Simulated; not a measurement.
Input for the program: R-SVWN5/def2-TZVPPD on C2H2 (SMILES C#C) with ghost functions. Files ending in .json are basis or fitting sets from the Basis Set Exchange.

Input:
```yaml
crystal:
  periodic: [false, false, false]
  atoms:
    - {symbol: C, position_ang: [0.02561728, 0.01260885, 3.34210437]}
    - {symbol: C, position_ang: [0.04093513, 0.02087484, 4.53947933]}
    - {symbol: H, position_ang: [0.01305000, 0.00393898, 2.27684715]}
    - {symbol: H, position_ang: [0.05352160, 0.02957627, 5.60192430]}
basis:
  gaussian:
    orbitals: def2-TZVPPD.json
    ghost_atoms:
      - {symbol: C, position_ang: [-0.38780770, -0.56419932, -0.41899659]}
      - {symbol: C, position_ang: [0.34346237, 0.54122439, -0.43295338]}
      - {symbol: H, position_ang: [0.06642078, -1.54771501, -0.42256377]}
      - {symbol: H, position_ang: [-1.47053193, -0.53076805, -0.40563144]}
      - {symbol: H, position_ang: [-0.11074857, 1.52474235, -0.43176067]}
      - {symbol: H, position_ang: [1.42618238, 0.50773441, -0.44873624]}
hamiltonian:
  xc: {name: SVWN5}
scf: {lower_state_search: off}
```

It printed:

```
WARN dft: RAYON_NUM_THREADS=1 ignored (pool sized by the plan → 1); use --threads N
Functional definition: SVWN5
these checks for a lower state are left out or cut short: stability, starts, cluster_reference, orbital_swaps, neighbouring_geometries, increment
integrals: 0.11 GiB planned
986 factors; their error is unknown
mean field: 1.05 GiB planned
mean field evaluation 1: about -2078.4634 eV, gradient 5.2e1 eV
mean field evaluation 2: about -2071.6115 eV, gradient 7.1e1 eV
mean field evaluation 4: about -2085.0575 eV, gradient 1.5e0 eV
mean field evaluation 8: about -2085.0491 eV, gradient 2.7e-2 eV
mean field -2085.04907631 eV, -76.6241402573 hartree, gradient 4.7e-6 eV, S^2 0.000000; 0 other end points of the search recorded, 0 dependent functions left out
reference -2085.04910713 eV, -76.6241413900 hartree; 7, 7 occupied and 243, 243 virtual orbitals, 986 factors
Total energy: -2085.04910713 eV, -76.6241413900 hartree
Checks for a lower state left out: stability, starts, cluster_reference, orbital_swaps, neighbouring_geometries, increment
```

The run converged.

Cost: about 1.8 core-seconds (a rough figure).
